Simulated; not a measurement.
**AlNH₂ (singlet): the correlation ladder at distance Al1–H3 = 1.875 Å, cc-pVDZ**

One table from this session's results is given with a row withheld; the runs are named, their logs left out.

Method: cc-pVDZ, core rule «outside noble gas», up to 6 orbitals frozen; program: unnamed code, Gaussian basis.

Plan: UHF; CCSD(T) on RHF; BCCD(T) on RHF; CISD; CCSDT(Q) on RHF; CASSCF and MRCISD+Q, 2 electrons in 2 orbitals; CASSCF and NEVPT2, 2 electrons in 2 orbitals; CASSCF and NEVPT2, 10 electrons in 10 orbitals.

25 further runs of the same task are left out: 2 for a mislabelled method, 14 that didn't finish, 9 set aside as unsound or not needed.

## The geometry

The geometry derives from a PBE0/def2-TZVP stationary point (not a proven minimum). One bond is set to the value named and the two fragments are kept rigid.

4 atoms, charge 0, spin multiplicity 1.

Atoms are counted from 1 here; the program's logs count them from 0.

Bond lengths: Al1–N2 1.614 Å, Al1–H3 1.875 Å, N2–H4 0.997 Å. Angles: N2–Al1–H3 173.6°, Al1–N2–H4 169.2°.

The first run:

File in.yaml:

```yaml
crystal:
  periodic: [false, false, false]
  atoms:
    - {symbol: Al, position_ang: [0.000000, -0.027028, 0.585493]}
    - {symbol: N, position_ang: [0.000000, 0.032206, -1.027393]}
    - {symbol: H, position_ang: [0.000000, 0.114133, 2.455171]}
    - {symbol: H, position_ang: [0.000000, -0.119312, -2.013270]}
basis:
  gaussian: {orbitals: cc-pVDZ}
magnetization: {spin_polarized: true, initial_magnetization: 0}
hamiltonian: {xc: hf}
output: {orbitals: {seedname: orbitals}}
```

The run is started by

```
$ dft run in.yaml --threads 1 --pin off --events-out ev --progress --plain --max-ram 2393MiB
```

Steps of the session up to this table: UHF; CCSD(T) on RHF; BCCD(T) on RHF; CISD; CCSDT(Q) on RHF; CASSCF and MRCISD+Q, 2 electrons in 2 orbitals; CASSCF and NEVPT2, 2 electrons in 2 orbitals; CASSCF and NEVPT2, 10 electrons in 10 orbitals.

One of the session's tables, all rows but one given; the rest of the session is left out.

```
        method  from RCCSDT(Q) (meV)
           RHF               +7428.9
          RMP2                +751.3
          CISD                     ?
         RCCSD                +369.0
      RCCSD(T)                 +66.5
       BCCD(T)                 +67.4
        RCCSDT                 +43.1
     RCCSDT(Q)                     0
   CASSCF pair               +6828.8
   NEVPT2 pair                +793.3
   MRCISD pair                +822.9
 MRCISD+Q pair                +188.3
CASSCF valence               +3186.7
NEVPT2 valence                +857.0
```

Estimate the missing values for CISD.

As computed: from RCCSDT(Q) (meV): +957.1. In the column «from RCCSDT(Q) (meV)» it lies between NEVPT2 valence (+857.0) and CASSCF valence (+3186.7).

Among the levels timed on like hardware and quicker than the yardstick, those that no quicker one beats, quickest first: RCCSD(T) (0.42 s, +66.5 meV). Runs this short are mostly start-up, so their order is noise.

Cost: 8 timed runs behind this (inputs of 4 atoms) needed 0.42 to 6 s of wall time each (median 0.72 s), on one thread of Arm Neoverse V1. Among them: CCSD(T)/cc-pVDZ, 0.42 s; BCCD(T)/cc-pVDZ, 0.51 s; CCSDT(Q)/cc-pVDZ, 4.3 s. This isn't a like-for-like benchmark. The hosts were shared with other jobs. The program was a development build.
